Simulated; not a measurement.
The input, for the program:

```yaml
crystal:
  periodic: [false, false, false]
  atoms:
    - {symbol: P, position_ang: [0.000000, 0.000000, 0.000000]}
    - {symbol: S, position_ang: [0.000000, 0.000000, 2.137000]}
basis:
  gaussian: {orbitals: "6-31G*"}
total_charge: 1
magnetization: {spin_polarized: false, initial_magnetization: 2}
correlation: {method: sc_nevpt2, electrons: outside_noble_gas, active_space: {window: {electrons: 4, orbitals: 4}, states: [{multiplicity: 3, weights: [1, 1]}], root: 5}}
```

```sh
$ dft run in.yaml --threads 1 --pin off --events-out ev --progress --plain --max-ram 2393MiB
```

Question: How does this run end?

Answer: Refused. The input was made wrong on purpose (root beyond the states), so the run isn't a sound calculation of what was asked.
```
Error: the active space averages no state 5, counted from zero
```

Timing: the run behind this (2 atoms in its input) lasted 0.03 s of wall time on one thread of Arm Neoverse V2. The host was shared with other jobs. The program was a development build.
